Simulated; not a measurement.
Antifluorite Mg₂Ge was calculated with r²SCAN+rVV10 (PAW).

Settings: plane-wave cutoff 600 eV, 10×10×10 k mesh, finite displacements, scalar-relativistic PAW data made under PBE.

Computed at the level's own relaxed cell.

```cif
data_Ge4Mg8
_chemical_formula_sum 'Mg8 Ge4'
_space_group_name_H-M_alt 'Fm-3m'
_space_group_IT_number 225
_space_group_name_Hall '-F 4 2 3'
_cell_length_a 6.35333
_cell_length_b 6.35333
_cell_length_c 6.35333
_cell_angle_alpha 90.000
_cell_angle_beta 90.000
_cell_angle_gamma 90.000
loop_
_atom_site_label
_atom_site_type_symbol
_atom_site_symmetry_multiplicity
_atom_site_Wyckoff_symbol
_atom_site_fract_x
_atom_site_fract_y
_atom_site_fract_z
_atom_site_occupancy
Mg1 Mg 8 c 0.25000 0.25000 0.25000 1
Ge1 Ge 4 a 0.00000 0.00000 0.00000 1
```
(The calculation used a cell of 3 atoms; values per cell refer to that cell.)

Harmonic phonon frequencies (cm⁻¹; i marks an imaginary mode; at Γ without the LO shift):

```tsv
q point	frequencies
Γ	0 0 0 223 223 223 264 264 264
X	129 129 155 160 160 173 271 271 346
L	94 94 168 227 228 228 241 241 292
```

No imaginary mode appears at these points.

The program is a code for electronic structure.
